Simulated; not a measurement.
in.yaml

```yaml
crystal:
  periodic: [false, false, false]
  atoms:
    - {symbol: B, position_ang: [0.000000, -0.184657, 0.771318]}
    - {symbol: Be, position_ang: [0.000000, 0.096932, -1.124295]}
    - {symbol: H, position_ang: [0.000000, 1.113922, 1.779498]}
basis:
  gaussian: {orbitals: pcseg-2}
magnetization: {spin_polarized: false}
hamiltonian: {pseudopotentials: {relativity: none}}
correlation: {method: mp2, frozen_orbitals: {B: 0}}
scf: {lower_state_search: full}
output: {forces: true}
```

```sh
$ dft run in.yaml --threads 1 --pin off --events-out ev --progress --plain --max-ram 2393MiB
```

(1) How does this run end?

## Answers

(1) Refused. The input was made wrong on purpose (wrong frozen-orbital counts), so the run isn't a sound calculation of what was asked.
```
Error: "frozen_orbitals" has no count for Be
```

A run of the MP2/pcseg-2 calculation behind this (3 atoms in its input) lasted 0.06 s of wall time on one thread of AMD EPYC 7B13. The host was shared with other jobs. The program was a development build.
